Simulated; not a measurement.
Reaction: NH3 (SMILES N) + H+ → NH4+ (SMILES [NH4+])
Each species at its own B3LYP-D3(BJ)/def2-TZVP minimum.

Quantity: proton affinity (enthalpy at 298 K, B3LYP-D3(BJ) rigid-rotor harmonic-oscillator terms), positive where energy is released, in kJ/mol. Open shells are spin-unrestricted; no spin-orbit coupling. CBS(X,Y): correlation extrapolated as X^-3, Hartree-Fock from the larger set (Q,5: extrapolated as (X+1)exp(-9√X)). A bracket is a step between two methods taken in the basis named. The functionals are non-relativistic, so their misses hold any scalar relativity. 'core' is core correlation in cc-pwCVTZ, 'X2C' scalar relativity in cc-pVTZ-DK, both at CCSD(T).

From measured enthalpies of formation at 298 K: 203.8 kcal/mol (Active Thermochemical Tables 1.112 (ions: stationary electron), as tabulated in the package chemicals). The calculations leave out spin-orbit terms.

What does PBE/def2-TZVPD give here, and how do the other levels compare?

PBE gives 847.6 kJ/mol, 5.2 kJ/mol below it. Errors of the others: r2SCAN/def2-TZVPD 2.7; PBE0/def2-TZVPD 3.7; CCSD(T)/CBS(cc-pVQZ,cc-pV5Z) + core + X2C -1.0; CCSD(T)/CBS(cc-pVQZ,cc-pV5Z) + [CCSDT(Q) - CCSD(T)]/cc-pVQZ + [CCSDTQ - CCSDT(Q)]/cc-pVDZ + core + X2C -1.3 kJ/mol. Nearer than PBE: r2SCAN/def2-TZVPD, PBE0/def2-TZVPD, CCSD(T)/CBS(cc-pVQZ,cc-pV5Z) + core + X2C, CCSD(T)/CBS(cc-pVQZ,cc-pV5Z) + [CCSDT(Q) - CCSD(T)]/cc-pVQZ + [CCSDTQ - CCSDT(Q)]/cc-pVDZ + core + X2C.
